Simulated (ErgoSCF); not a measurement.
**BNH3F (SMILES NBF): levels of theory compared**

Wanted: a comparison of 6 runs (HF/STO-3G, HF/3-21G, HF/def2-SVP, PBE/6-31G, B3LYP/6-31G*, PBE0/def2-SVP) of BNH3F. 

Program for the calculation: ErgoSCF 3.8.

### 1 The molecule

The species is BNH3F (6 atoms), meant as a singlet with charge 0. SMILES: `NBF`. Geometry: relaxed at PBE0-D4/def2-TZVP. This is one conformer, not always the lowest.

Bond lengths: N1–B2 1.389 Å, B2–F3 1.337 Å, N1–H4 1.004 Å, N1–H5 1.006 Å, B2–H6 1.196 Å. Angles: N1–B2–F3 119.2°, N1–B2–H6 121.8°, F3–B2–H6 119.0°, B2–N1–H4 122.4°, B2–N1–H5 122.9°, H4–N1–H5 114.6°.

### 2 A single-point energy at HF/STO-3G (run 1)

job.ego reads:

```
# HF on BFH3N
set_nthreads("env")
molecule_inline
N   -0.80577922   0.19105131  -1.10000958
B    0.78555915  -0.28667145   0.93314676
F    0.84414066   1.34246144   2.86463583
H   -0.92180840  -0.96999642  -2.59534986
H   -1.93130010   1.72097358  -1.19468486
H    2.10836744  -2.11876093   1.00495635
EOF
basis = "STO-3G"
spin_polarization = 0
scf.output_mulliken_pop = 1
tmpdir = "."
scf.max_number_of_iterations = 120
scf.use_diagonalization = 1
run "HF"
```

The basis set STO-3G is read from a file made from the Basis Set Exchange's data (not shown).

Launch:

```console
$ ergo < job.ego
```

What it wrote:

```text
[...]
INSC SCF_general constructor, number of basis functions: 18
[...]
INSC Energy   1 =       -145.83952803001
[...]
INDE E_LUMO =          0.35947402425
[...]
INSC Energy  11 =       -177.98506024704  ( diff     -0.000000000022027 )
[...]
RESC CONVERGED after  11 iterations.
RESC FINAL ENERGY:       -177.98506024704
[...]
INSC SCF: dipole_moment_x [atomic units] =      -0.36888504
INSC SCF: dipole_moment_y [atomic units] =      -0.00720695
INSC SCF: dipole_moment_z [atomic units] =      -0.60404859
[...]
```

It took 0.85 s on 1 thread of Arm Neoverse V2, shared host; peak memory 0.26 GiB.

### 3 The energy at HF/3-21G (run 2)

job.ego reads:

```
set_nthreads(1)
molecule_inline
N   -0.80577922   0.19105131  -1.10000958
B    0.78555915  -0.28667145   0.93314676
F    0.84414066   1.34246144   2.86463583
H   -0.92180840  -0.96999642  -2.59534986
H   -1.93130010   1.72097358  -1.19468486
H    2.10836744  -2.11876093   1.00495635
EOF
basis = "3-21G"
scf.use_diagonalization = 1
tmpdir = "."
scf.max_number_of_iterations = 120
scf.output_mulliken_pop = 1
run "HF"
```

The basis set 3-21G is read from a file made from the Basis Set Exchange's data (not shown).

Launch:

```console
$ ergo < job.ego
```

What it wrote:

```text
[...]
INSC SCF_general constructor, number of basis functions: 33
[...]
INSC Energy   1 =       -108.54872247891
[...]
INDE E_LUMO =          0.20624312824
[...]
INSC Energy  17 =       -179.45242284839  ( diff     -0.000000000001194 )
[...]
RESC CONVERGED after  17 iterations.
RESC FINAL ENERGY:       -179.45242284839
[...]
INSC SCF: dipole_moment_x [atomic units] =      -0.46699851
INSC SCF: dipole_moment_y [atomic units] =      -0.15879375
INSC SCF: dipole_moment_z [atomic units] =      -0.93349677
[...]
```

It took 1.3 s on 1 thread of Arm Neoverse V2, shared host; peak memory 0.26 GiB.

### 4 A single-point energy at HF/def2-SVP (run 3)

geom.xyz reads:

```xyz
6
BFH3N
N     -0.426400     0.101100    -0.582100
B      0.415700    -0.151700     0.493800
F      0.446700     0.710400     1.515900
H     -0.487800    -0.513300    -1.373400
H     -1.022000     0.910700    -0.632200
H      1.115700    -1.121200     0.531800
```

job.ego reads:

```
set_nthreads(1)
molecule "geom.xyz"
scf.max_number_of_iterations = 120
charge = 0
scf.output_mulliken_pop = 1
basis = "def2-SVP"
scf.use_diagonalization = 1
tmpdir = "."
run "HF"
```

The basis set def2-SVP is read from a file made from the Basis Set Exchange's data (not shown).

Launch:

```console
$ ergo job.ego
```

What it wrote:

```text
[...]
INSC SCF_general constructor, number of basis functions: 57
[...]
INSC Energy   1 =        -67.60108843035
[...]
INDE E_LUMO =          0.18070892737
[...]
INSC Energy  18 =       -180.28557968508  ( diff     -0.000000000000199 )
[...]
RESC CONVERGED after  18 iterations.
RESC FINAL ENERGY:       -180.28557968508
[...]
INSC SCF: dipole_moment_x [atomic units] =      -0.43633938
INSC SCF: dipole_moment_y [atomic units] =      -0.16240014
INSC SCF: dipole_moment_z [atomic units] =      -0.88806533
[...]
```

It took 8.4 s on 1 thread of Arm Neoverse V2, shared host; peak memory 0.26 GiB.

Runs 4 to 5 aren't shown in full; the table further down has their settings and results.

### 5 A single-point energy at PBE0/def2-SVP (run 6)

input.ego reads:

```
set_nthreads("env")
XC.angint = 41
tmpdir = "."
XC.radint = 1e-11
XC.sparse_mode = 0
basis = "def2-SVP"
scf.use_diagonalization = 1
scf.max_number_of_iterations = 120
scf.output_mulliken_pop = 1
molecule_inline Angstrom
N  -0.426400 0.101100 -0.582100
B  0.415700 -0.151700 0.493800
F  0.446700 0.710400 1.515900
H  -0.487800 -0.513300 -1.373400
H  -1.022000 0.910700 -0.632200
H  1.115700 -1.121200 0.531800
EOF
run "PBE0"
```

The basis set def2-SVP is read from a file made from the Basis Set Exchange's data (not shown).

Launch:

```console
$ ergo input.ego
```

What it wrote:

```text
[...]
INDF Weighted mixed functional:
[...]
INSC Energy   1 =        -72.73153245109
[...]
INDE E_LUMO =          0.04956416638
[...]
INSC Energy  23 =       -181.01582678689  ( diff     -0.000000000001535 )
[...]
RESC CONVERGED after  23 iterations.
RESC FINAL ENERGY:       -181.01582678689
[...]
INSC SCF: dipole_moment_x [atomic units] =      -0.48765597
INSC SCF: dipole_moment_y [atomic units] =      -0.07578892
INSC SCF: dipole_moment_z [atomic units] =      -0.87338157
[...]
```

Wall time 14 s (1 thread of Arm Neoverse V2, shared host); peak memory 0.26 GiB.

### 6 All runs side by side

```
run                               level  integration grid  radint  angular grid order  energy (Eh)  dipole moment (D)  wall time
  1                           HF/STO-3G                 –       –                   –  -177.985060               1.80     0.85 s
  2                            HF/3-21G                 –       –                   –  -179.452423               2.68      1.3 s
  3                         HF/def2-SVP                 –       –                   –  -180.285580               2.55      8.4 s
  4                           PBE/6-31G             Turbo   1e-11                  41  -181.094396               2.70      4.5 s
  5  B3LYP/6-31G* (spherical functions)             Turbo   1e-11                  41  -181.343501               2.39       11 s
  6                       PBE0/def2-SVP             Turbo   1e-11                  41  -181.015827               2.55       14 s
```

### 7 What came out

| quantity | value |
| --- | --- |
| run 6: total energy | -181.01583 Eh |
| run 6: dipole moment | 2.55 D |

**Reading.** The dipole moment runs from 1.80 D (HF/STO-3G) to 2.70 D (PBE/6-31G). The two ends differ in method and basis. Totals of different functionals can't be ranked against each other. In run 1 the basis is minimal, so dipoles, gaps and forces are rough. All runs together took 40 s, the longest 14 s.
